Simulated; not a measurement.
Molecular dynamics of ClH4NSi

The input (input.yaml):

```yaml
crystal:
  periodic: [false, false, false]
  atoms:
    - { symbol: Si, position_ang: [-0.168527, 0.049123, -0.273035] }
    - { symbol: "N", position_ang: [-0.339192, 0.589818, 1.321565] }
    - { symbol: H, position_ang: [-1.303813, 0.773749, 1.73925] }
    - { symbol: H, position_ang: [0.083575, -0.168866, 1.984921] }
    - { symbol: H, position_ang: [1.155423, -0.016674, -0.701856] }
    - { symbol: H, position_ang: [-1.056842, 1.085863, -1.052501] }
    - { symbol: Cl, position_ang: [-0.761486, -1.842801, -0.687889] }
basis:
  gaussian: { orbitals: STO-3G }
hamiltonian:
  xc: cam_b3lyp
  dispersion: d4
md:
  timestep: 1.0
  n_steps: 150
  ensemble: nvt_langevin
  temperature: 50.0
  initial_velocities: maxwell_boltzmann
  seed: 527730
  friction: 0.05
```

Run as:

```bash
$ dft run input.yaml --threads 1 --pin off --max-ram 2048MiB --backend cpu --events-out ev --progress --plain --runs-dir out
```

It goes on from the last frame of an earlier run, with new velocities.

Output, in part (step lines, the closing report, with atoms numbered from 0):

```
md step     0: t =     0.00 fs  T =    42.9 K  F+E_penalty+E_count = -21707.28632406 eV  E_kin = 0.038778 eV  (20 SCF iters)
md step     1: t =     1.00 fs  T =   100.7 K  F+E_penalty+E_count = -21707.36086849 eV  E_kin = 0.091101 eV  (23 SCF iters)
[... lines left out ...]
Total energy: -21707.86749238 eV, -797.7494162240 hartree
Atom 0 at    -0.277606     0.098145    -0.296221 Å, force    -0.043200    -0.016350     0.049070 eV/Å
Atom 1 at    -0.287308     0.487881     1.362701 Å, force    -0.396134     0.065809     0.074942 eV/Å
Atom 2 at    -1.194230     0.551227     1.853660 Å, force    -0.097938     0.058189    -0.105366 eV/Å
Atom 3 at     0.399142     0.103013     2.017232 Å, force     0.513701    -0.250870     0.145817 eV/Å
Atom 4 at     1.045929     0.297976    -0.824120 Å, force    -0.006416    -0.003240    -0.044444 eV/Å
Atom 5 at    -1.298124     0.920037    -0.888290 Å, force     0.000614    -0.081835    -0.217638 eV/Å
Atom 6 at    -0.767234    -1.919752    -0.763276 Å, force     0.029372     0.228297     0.097620 eV/Å
Dipole moment:     0.096037     0.467357     0.327315 e Å
```

The steps, from the saved trajectory:

| time (fs) | T (K) | potential energy less start (eV) |
| --- | --- | --- |
| 0 | 43 | 0.000 |
| 5 | 259 | -0.379 |
| 10 | 304 | -0.521 |
| 15 | 239 | -0.529 |
| 20 | 137 | -0.500 |
| 25 | 80 | -0.478 |
| 30 | 71 | -0.498 |
| 35 | 86 | -0.527 |
| 40 | 86 | -0.559 |
| 45 | 91 | -0.578 |
| 50 | 77 | -0.571 |
| 55 | 58 | -0.546 |
| 60 | 36 | -0.541 |
| 65 | 71 | -0.564 |
| 70 | 54 | -0.574 |
| 75 | 62 | -0.571 |
| 80 | 30 | -0.562 |
| 85 | 44 | -0.565 |
| 90 | 50 | -0.577 |
| 95 | 92 | -0.576 |
| 100 | 67 | -0.578 |
| 105 | 66 | -0.559 |
| 110 | 42 | -0.567 |
| 115 | 41 | -0.575 |
| 120 | 52 | -0.570 |
| 125 | 61 | -0.579 |
| 130 | 70 | -0.576 |
| 135 | 54 | -0.586 |
| 140 | 40 | -0.571 |
| 145 | 33 | -0.581 |
| 150 | 42 | -0.581 |

The run went to its last step. A run of 0.15 ps of so small a system gives no equilibrium averages. Limits of this set-up: minimal basis.

The same pairs are bonded in the first frame and the last. Pairs count as bonded within 1.25 times the sum of covalent radii (0.12 Å more for H–H).

Last frame:

```xyz
7
Properties=species:S:1:pos:R:3
Si -0.278 0.098 -0.296
N -0.287 0.488 1.363
H -1.194 0.551 1.854
H 0.399 0.103 2.017
H 1.046 0.298 -0.824
H -1.298 0.920 -0.888
Cl -0.767 -1.920 -0.763
```

The run took 2.8 min on 1 thread of Arm Neoverse V1, with other jobs on the host, peak memory 0.086 GiB.
